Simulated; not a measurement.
Antifluorite Cu2Se (high-temperature phase) was calculated with PBEsol (plane waves, PAW).

Excerpt of the program's output:

```
WARN output.stress: scf.convergence.dr2_threshold = 1e-7 eV (the SCF's general default) is looser than the 3e-10 eV advised for a printed stress (1e-10 eV for …
Relaxation: its limit of steps is 80 (relax.max_steps)
Crystal: 3 atoms, lattice volume = 45.819 Å³
Basis set: ecut = 520 eV, 1243 PW (Γ), exchange–correlation on 60×60×60 points (8 copies of the dense FFT grid, shifted against one another)
Bands: 33, of which v1, the nominal top of the filled ones, is band 27 counted from 1 (26 counted from 0)
Symmetry: 48 space group operations
Space group: Fm-3m (ITA 225), of the structure as read, at distance tolerance 3.6e-5 Å
k-points: 145 of 4096
Initial density: superposition of atomic densities (chi_scale 0.1, normalization cell, long waves kept (reshape's long-wave potential 0.00 eV rms))
Functional: x = pbesol(κ = 0.804, μ = 0.12345679012345678), c = pbesol(β = 0.046)
SCF iter   1: F=—  HF=-18601.958296 eV  |F-HF|=—  |Δ(HF+E_count)|=         —  Δρ=4.53e-2  dr2=8.97e-1
SCF iter   2: F=—  HF=-18601.798852 eV  |F-HF|=—  |Δ(HF+E_count)|=   1.59e-1  Δρ=2.39e-2  dr2=2.85e-1
  ...
SCF iter   9: F=—  HF=-18601.679529 eV  |F-HF|=—  |Δ(HF+E_count)|=   8.29e-7  Δρ=1.94e-5  dr2=1.11e-7
SCF iter  10: F=-18601.679529 eV  HF=-18601.679529 eV  |F-HF|=2.62e-10  |Δ(HF+E_count)|=   3.15e-9  Δρ=9.28e-7  dr2=4.09e-10
SCF 1 converged in 10 iterations: F = -18601.679529 eV  dr2 = 4.09e-10
SCF converged after 10 iterations
Free energy (F): -18601.679529 eV
Internal energy: -18601.678282 eV  (E = F + TS)
E sigma→0 (E₀):  -18601.678905 eV
Fermi energy:    13.767594 eV
--- Stress (GPa, compression-positive) ---
        2.112116       0.000000      -0.000000
        0.000000       2.112116       0.000000
       -0.000000       0.000000       2.112116
  P = ⅓ Tr σ = 2.1121 GPa (21.121 kbar)
```

Question: Write an input file that produces this run.

Answer: One answer among several that fit: 
Input:
```yaml
crystal:
  lattice:
    - [0.0, 2.8401336713, 2.8401336713]
    - [2.8401336713, 0.0, 2.8401336713]
    - [2.8401336713, 2.8401336713, 0.0]
  atoms:
    - { symbol: Cu, position: [0.75, 0.75, 0.75] }
    - { symbol: Cu, position: [0.25, 0.25, 0.25] }
    - { symbol: Se, position: [0.0, 0.0, 0.0] }
basis:
  ecutwfc: 520
  ecutrho_ratio: 4
  xc_grid: 2
kpoints:
  mp_grid: { grid: [16, 16, 16] }
hamiltonian:
  xc: pbesol
  dispersion: none
  pseudopotentials: { paw: { folder: ./paw }, kind: paw }
scf:
  occupations: { method: fermi_dirac, width: 0.05 }
output:
  forces: true
  stress: true
  eigenvalues: true
relax:
  f_tol: 0.004
  escape_saddle: false
  max_steps: 80
```

The cell is one volume of an energy–volume scan, off the minimum.

The PAW data were made under PBE.

Note: symmetry holds this phase in the static calculation, where it need not be a minimum. Note: the relaxation could not lower the start's symmetry, so the cell can be a saddle point above a distorted one.

It cost very roughly 40 core-seconds of CPU time.
